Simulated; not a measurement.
Program: an electronic-structure code.

The input (input.yaml):

```yaml
crystal:
  periodic: [false, false, false]
  atoms:
    - { symbol: C, position_ang: [-0.461811, 0.970642, -0.628869] }
    - { symbol: C, position_ang: [0.345183, 0.234621, 0.233641] }
    - { symbol: C, position_ang: [0.224818, -1.131927, 0.46805] }
    - { symbol: H, position_ang: [-1.26784, 0.490459, -1.193437] }
    - { symbol: H, position_ang: [-0.319074, 2.044173, -0.774713] }
    - { symbol: H, position_ang: [1.138742, 0.773375, 0.769636] }
    - { symbol: H, position_ang: [-0.547575, -1.723729, -0.034131] }
    - { symbol: H, position_ang: [0.887567, -1.657625, 1.159813] }
magnetization:
  spin_polarized: true
  initial_magnetization: 1
basis:
  gaussian: { orbitals: "6-31G*" }
hamiltonian:
  xc: pbe
md:
  timestep: 2.5
  n_steps: 25
  ensemble: nvt_langevin
  temperature: 3000.0
  initial_velocities: maxwell_boltzmann
  seed: 930397
  friction: 0.01
  dt: 0.5
```

Command:

```bash
$ dft run input.yaml --threads 1 --pin off --max-ram 2048MiB --backend cpu --events-out ev --progress --plain --runs-dir out
```

Question: Does this input run?

Answer: The program refused the input.

```
Error: YAML parse error: error: line 27 column 3: unknown field `dt`, expected one of timestep, n_steps, ensemble, temperature, temperature_schedule, friction, pressure, stress_2d, fix_cell, beads, quantum_up_to, nose_hoover, initial_velocities, initial_site_velocities, seed, constraints, density_extrapolation, masses
  --> <input>:27:3
   |
25 |   seed: 930397
26 |   friction: 0.01
27 |   dt: 0.5
   |   ^ unknown field `dt`, expected one of timestep, n_steps, ensemble, temperature, temperature_schedule, friction, pressure, stress_2d, fix_cell, beads, quantum_up_to, nose_hoover, initial_velocities, initial_site_velocities, seed, constraints, density_extrapolation, masses
```

Cost: the PBE/6-31G* dynamics run behind this (8 atoms in its input) lasted 0.02 s of wall time on one thread of Intel Xeon 6975P-C (Granite Rapids). The host was shared, and the program was a development build.
